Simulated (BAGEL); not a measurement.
# doublet [SO3]− at 4 levels

Wanted: a comparison of 4 runs (UHF/3-21G, ROHF/6-31G*, UHF/6-31G*, ROHF/6-311+G**) of doublet [SO3]−. 

The results are computed with BAGEL 1.2.2.

## Step 1: The structure to begin with

[SO3]−: 4 atoms, total charge -1, spin state doublet. SMILES of the parent species: `O=S(=O)=O`. The coordinates come from a PBE0-D4/def2-TZVP relaxation. That shape belongs to the parent species and isn't relaxed for this state.

Bond lengths: O1–S2 1.419 Å, S2–O3 1.419 Å, S2–O4 1.419 Å. Angles: O1–S2–O3 120.0°, O1–S2–O4 120.0°, O3–S2–O4 120.0°.

## Step 2: The energy at UHF/3-21G (density fitting with cc-pvqz-jkfit) (run 1)

Contents of input.json:

```json
{ "bagel" : [

{
  "title" : "molecule",
  "basis" : "3-21g",
  "df_basis" : "cc-pvqz-jkfit",
  "angstrom" : true,
  "geometry" : [
    { "atom" : "O", "xyz" : [   -1.121570,   -0.684610,    0.536720 ] },
    { "atom" : "S", "xyz" : [    0.000010,   -0.000030,   -0.000040 ] },
    { "atom" : "O", "xyz" : [    1.308940,   -0.327680,    0.440460 ] },
    { "atom" : "O", "xyz" : [   -0.187380,    1.012320,   -0.977150 ] }
  ]
},
{
  "title" : "uhf",
  "charge" : -1,
  "nopen" : 1
},
{
  "title" : "print",
  "file" : "orbitals.molden",
  "orbitals" : true
}

]}
```

Started as:

```bash
BAGEL_NUM_THREADS=1 BAGEL input.json > input.out
```

The log of the run:

```text
* using 1 threads per process

  ===============================================================
  ===============================================================

  *** Geometry ***

  { "atom" : "O", "xyz" : [     -2.119460,     -1.293725,      1.014254 ] },
  { "atom" : "S", "xyz" : [      0.000019,     -0.000057,     -0.000076 ] },
  { "atom" : "O", "xyz" : [      2.473538,     -0.619225,      0.832349 ] },
  { "atom" : "O", "xyz" : [     -0.354097,      1.913008,     -1.846546 ] },

  Number of auxiliary basis functions:      466

  Since a DF basis is specified, we compute 2- and 3-index integrals:
    o Being stored without compression. Storage requirement is 0.006 GB

  Number of basis functions:       40
  Number of electrons      :       40

    * METHOD: MOLECULE                             0.14

  *** Open-shell HF ***

  === Nuclear Repulsion ===
   184.4889543587

      * DIIS with orbital gradients will be used.

  === UHF iteration (3-21g) ===
      0       -618.31463871          0.07880191           0.05
      1       -618.50035334          0.04168761           0.05
      2       -618.54605577          0.02218344           0.05
[... 12 lines of this table left out ...]
     15       -618.56307487          0.00000001           0.05
    * SCF iteration converged.

    * S^2 (UHF) is 0.7606

    * Permanent dipole moment:
           (   -0.000019,    -0.000156,    -0.000134) a.u.

    * METHOD: UHF                                  0.80

    * METHOD: PRINT                                0.00

  ===============================================================
```

Run time: 1.1 s. Hardware: 1 thread of Arm Neoverse V1, shared host; peak memory 0.081 GiB.

## Step 3: A single-point energy at ROHF/6-31G(d) (density fitting with cc-pvqz-jkfit, spherical functions) (run 2)

input.json: that of step 2 with these lines changed.

```diff
@@ -4,3 +4,3 @@
   "title" : "molecule",
-  "basis" : "3-21g",
+  "basis" : "6-31gs.json",
   "df_basis" : "cc-pvqz-jkfit",
@@ -15,3 +15,3 @@
 {
-  "title" : "uhf",
+  "title" : "rohf",
   "charge" : -1,
```

The basis set 6-31G* is read from a file made from the Basis Set Exchange's data (not shown).

Started as:

```bash
BAGEL_NUM_THREADS=1 BAGEL input.json > input.out
```

The log of the run:

```text
* using 1 threads per process

  ===============================================================
  ===============================================================

  *** Geometry ***

  { "atom" : "O", "xyz" : [     -2.119460,     -1.293725,      1.014254 ] },
  { "atom" : "S", "xyz" : [      0.000019,     -0.000057,     -0.000076 ] },
  { "atom" : "O", "xyz" : [      2.473538,     -0.619225,      0.832349 ] },
  { "atom" : "O", "xyz" : [     -0.354097,      1.913008,     -1.846546 ] },

  Number of auxiliary basis functions:      466

  Since a DF basis is specified, we compute 2- and 3-index integrals:
    o Being stored without compression. Storage requirement is 0.013 GB

  Number of basis functions:       60
  Number of electrons      :       40

    * METHOD: MOLECULE                             0.18

  *** Open-shell HF ***

  === Nuclear Repulsion ===
   184.4889543587

      * DIIS with orbital gradients will be used.

  === ROHF iteration (6-31gs.json) ===
      0       -621.62248309          0.06627808           0.08
      1       -621.81844216          0.04363023           0.07
      2       -621.89320168          0.02797873           0.07
[... 16 lines of this table left out ...]
     19       -621.94455609          0.00000001           0.08
    * SCF iteration converged.

    * S^2 (ROHF) is 0.7500

    * Permanent dipole moment:
           (   -0.000113,     0.000749,     0.000810) a.u.

    * METHOD: ROHF                                 1.58

    * METHOD: PRINT                                0.01

  ===============================================================
```

Wall time 1.9 s (1 thread of Arm Neoverse V1, shared host); peak memory 0.081 GiB.

Run 3 isn't shown in full; the table further down has it.

## Step 4: The energy at ROHF/6-311+G(d,p) (density fitting with cc-pvqz-jkfit) (run 4)

Contents of hf.json:

```json
{ "bagel": [

{
  "title": "molecule",
  "basis": "6-311+gss.json",
  "df_basis": "cc-pvqz-jkfit",
  "angstrom": true,
  "geometry": [
    { "atom": "O", "xyz": [   -1.121570,   -0.684610,    0.536720 ] },
    { "atom": "S", "xyz": [    0.000010,   -0.000030,   -0.000040 ] },
    { "atom": "O", "xyz": [    1.308940,   -0.327680,    0.440460 ] },
    { "atom": "O", "xyz": [   -0.187380,    1.012320,   -0.977150 ] }
  ]
},
{
  "title": "rohf",
  "charge": -1,
  "nopen": 1
},
{
  "title": "print",
  "file": "orbitals.molden",
  "orbitals": true
}

]}
```

The basis set 6-311+G** is read from a file made from the Basis Set Exchange's data (not shown).

Started as:

```bash
BAGEL_NUM_THREADS=1 BAGEL hf.json > hf.out
```

The log of the run:

```text
* using 1 threads per process

  ===============================================================
  ===============================================================

  *** Geometry ***

  { "atom" : "O", "xyz" : [     -2.119460,     -1.293725,      1.014254 ] },
  { "atom" : "S", "xyz" : [      0.000019,     -0.000057,     -0.000076 ] },
  { "atom" : "O", "xyz" : [      2.473538,     -0.619225,      0.832349 ] },
  { "atom" : "O", "xyz" : [     -0.354097,      1.913008,     -1.846546 ] },

  Number of auxiliary basis functions:      466

  Since a DF basis is specified, we compute 2- and 3-index integrals:
    o Being stored without compression. Storage requirement is 0.034 GB

  Number of basis functions:       96
  Number of electrons      :       40

    * METHOD: MOLECULE                             0.21

  *** Open-shell HF ***

  === Nuclear Repulsion ===
   184.4889543587

      * DIIS with orbital gradients will be used.

  === ROHF iteration (6-311+gss.json) ===
      0       -621.67765473          0.06565762           0.13
      1       -621.90351302          0.04465469           0.13
      2       -621.98541042          0.02933735           0.13
[... 19 lines of this table left out ...]
     22       -622.04735313          0.00000001           0.13
    * SCF iteration converged.

    * S^2 (ROHF) is 0.7500

    * Permanent dipole moment:
           (   -0.000079,     0.000395,     0.000438) a.u.

    * METHOD: ROHF                                 3.16

    * METHOD: PRINT                                0.02

  ===============================================================
```

Wall time 3.6 s (1 thread of Arm Neoverse V1, shared host); peak memory 0.12 GiB.

## Step 5: Overview of the runs

| run | level | energy (Eh) | ⟨S²⟩ | wall time |
| --- | --- | --- | --- | --- |
| 1 | UHF/3-21G (density fitting with cc-pvqz-jkfit) | -618.563075 | 0.761 | 1.1 s |
| 2 | ROHF/6-31G* (density fitting with cc-pvqz-jkfit, spherical functions) | -621.944556 | 0.750 | 1.9 s |
| 3 | UHF/6-31G* (density fitting with cc-pvqz-jkfit, spherical functions) | -621.950967 | 0.767 | 2.2 s |
| 4 | ROHF/6-311+G** (density fitting with cc-pvqz-jkfit) | -622.047353 | 0.750 | 3.6 s |

## Step 6: What came out

| quantity | value |
| --- | --- |
| run 4: total energy | -622.04735 Eh |
| run 4: ⟨S²⟩ | 0.750 |

In words: Over the runs the total energy spans 94.812 eV. All runs together took 8.8 s, the longest 3.6 s.
